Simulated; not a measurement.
Relaxing AsPb₃

These are results of an electronic-structure code, DFT PBE, scalar-relativistic, plane waves, PAW, not measurements. Cutoff 420 eV, Γ-centred k mesh, Gaussian smearing, no spin polarisation in the final step.

AsPb₃ was placed on the anti-Li3N structure type (P6/mmm, No. 191), with As in place of N, Pb in place of Li, at a guessed volume.

```xyz
4
Lattice="5.0531 0.0000 0.0000 -2.5266 4.3761 0.0000 0.0000 0.0000 5.3331" Properties=species:S:1:pos:R:3 pbc="T T T"
As    0.0000    0.0000    0.0000
Pb    0.0000    0.0000    2.6665
Pb    0.0000    2.9174    0.0000
Pb    2.5266    1.4587    0.0000
```

Steps on the 6×6×4 mesh (4 atoms). 5 of 5 steps are shown, and the free energy counts from the last. Trial steps that were taken back and renewals of the plane-wave basis can be among the rows.

| step | ΔF (meV/atom) | V (Å³/atom) | P (GPa) |
| --- | --- | --- | --- |
| 1 | 301.6 | 29.48 | 13.69 |
| 2 | 73.2 | 33.11 | 5.41 |
| 3 | 7.0 | 35.98 | 1.33 |
| 4 | 1.5 | 37.01 | 0.23 |
| 5 | 0.0 | 37.01 | 0.28 |

Steps on the 12×12×8 mesh (4 atoms). 4 of 5 steps are shown, and the free energy counts from the last.

```
step  ΔF (meV/atom) V (Å³/atom) P (GPa)
   1           12.7        37.01     1.33
   2            0.5        38.66    -0.23
   3            0.2        38.41    -0.03
   5            0.0        38.37     0.00
```

A final relaxation ran on a 12×12×8 mesh. The relaxed crystal, P6/mmm (No. 191):

```cif
data_structure
_symmetry_space_group_name_H-M 'P6/mmm'
_symmetry_Int_Tables_number 191
_cell_length_a 5.5640
_cell_length_b 5.5640
_cell_length_c 5.7244
_cell_angle_alpha 90.000
_cell_angle_beta 90.000
_cell_angle_gamma 120.000
_cell_volume 153.48
loop_
_atom_site_label
_atom_site_type_symbol
_atom_site_symmetry_multiplicity
_atom_site_Wyckoff_symbol
_atom_site_fract_x
_atom_site_fract_y
_atom_site_fract_z
_atom_site_occupancy
As1 As 1 a 0.00000 0.00000 0.00000 1
Pb1 Pb 1 b 0.00000 0.00000 0.50000 1
Pb2 Pb 2 c 0.33333 0.66667 0.00000 1
```

For AsPb₃, the volume per atom is 38.37 Å³ and the density is 7.54 g/cm³. The energy over the elements is 0.40 eV/atom and the gap on the 12×12×8 mesh is 0 eV (a metal).

Formation energies are uncorrected and refer to the elements' standard structures at the same level.

The final run used a 12×12×8 mesh on its 4-atom cell and 0.10 eV smearing. The k mesh leaves about 4 meV/atom of noise in metals. Spin–orbit coupling is left out.

A structure relaxed within its symmetry needn't be a true minimum.

Cost: 3 runs of about 3.1 core-minutes in all, on Arm Neoverse V2 (shared hosts).